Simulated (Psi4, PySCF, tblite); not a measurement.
Two rigid molecules brought together: CH4 ··· C2H4 (SMILES C and C=C). Monomers: optimised at B3LYP-D3(BJ) (def2-TZVP), held rigid. Orientation: a random orientation, not optimised. R is the distance of the centres of mass, along which the second monomer moves.

Geometry at R = 4.40 Å (first 5 atoms: monomer A):
```
11

C      0.0000     0.0000     0.0000
H     -0.1138     0.8959    -0.6088
H      0.0493    -0.8748    -0.6470
H      0.9166     0.0718     0.5838
H     -0.8521    -0.0930     0.6720
C     -4.3475    -0.8841    -1.8880
C     -3.8975    -0.8643    -0.6424
H     -3.8276    -0.3736    -2.6897
H     -5.2544    -1.4115    -2.1579
H     -2.9906    -0.3369    -0.3725
H     -4.4173    -1.3748     0.1593
```

Levels: RHF/6-31G* = restricted Hartree-Fock/6-31G*, spherical d, no counterpoise correction in PySCF 2.14.0; GFN2-xTB (tblite); HF/aug-cc-pVDZ, counterpoise-corrected (Psi4); SAPT0/jun-cc-pVDZ, frozen core (Psi4).

Interaction energies in kcal/mol:

```
R / Å  RHF/6-31G*  GFN2-xTB  HF/aug-cc-pVDZ
-----  ----------  --------  --------------
3.77         4.18      2.26            4.26
4.03         1.65      0.41            1.79
4.21         0.84     -0.08            0.96
4.40         0.39     -0.29            0.50
4.61         0.15     -0.34            0.23
4.83         0.03     -0.32            0.10
5.10        -0.02     -0.26            0.03
5.44        -0.03     -0.19            0.00
5.92        -0.02     -0.11            0.00
6.59         0.00     -0.06            0.00
7.62         0.00     -0.02            0.00
8.88         0.00     -0.01            0.00
```

Predict the corresponding SAPT0/jun-cc-pVDZ column.

3.77: 2.34; 4.03: 0.65; 4.21: 0.15; 4.40: -0.08; 4.61: -0.17; 4.83: -0.19; 5.10: -0.16; 5.44: -0.12; 5.92: -0.07; 6.59: -0.03; 7.62: -0.01; 8.88: -0.01 (kcal/mol).
